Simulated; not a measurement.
CH5BO (`CBO`). Charge 0, multiplicity 1.

```xyz
8

C     0.0797    0.1073    0.9974
B    -0.1761    0.1182   -0.5400
O     0.4105   -0.8239   -1.3202
H     0.7410   -0.6987    1.3208
H    -0.8698    0.0219    1.5377
H     0.5090    1.0641    1.3156
H    -0.8853    0.9439   -1.0612
H     0.1910   -0.7327   -2.2501
```

Task: What are the harmonic wavenumbers in cm⁻¹ at PBE0-D4/def2-TZVP (finite differences of forces, unscaled)? (Best estimate.)

Result: the program gave: 110, 386, 546, 770, 795, 929, 992, 1070, 1194, 1308, 1398, 1452, 1468, 2543, 3036, 3096, 3136, 3887.

Task: Is this a minimum?

Result: Yes, all 18 modes are real.

Task: Give the ideal-gas thermochemistry at 298.15 K and 1 bar (rigid rotor, harmonic oscillator; point group Cs, symmetry number 1).

Result: Zero-point energy 168.2 kJ/mol; H(298) − E = 182.2 kJ/mol; entropy 272.4 J/(mol·K), of which translation 156.0, rotation 92.6, vibration 23.8; G(298) − E = 101.0 kJ/mol.

Task: And at 400, 500, 600, 800 and 1000 K?

Result: 
```csv
T (K),H − E (kJ/mol),S (J/mol/K),G − E (kJ/mol)
400,189.7,293.8,72.1
500,198.4,313.3,41.8
600,208.4,331.4,9.5
800,231.1,364.0,-60.1
1000,256.7,392.5,-135.8
```

Wall times of runs on this molecule (8 atoms): PBE0-D4/def2-TZVP relaxation, 9.5 s; PBE0-D4/def2-TZVP vibrational analysis, 39 s. They ran on 2 threads (processor not recorded). The program was a development build.
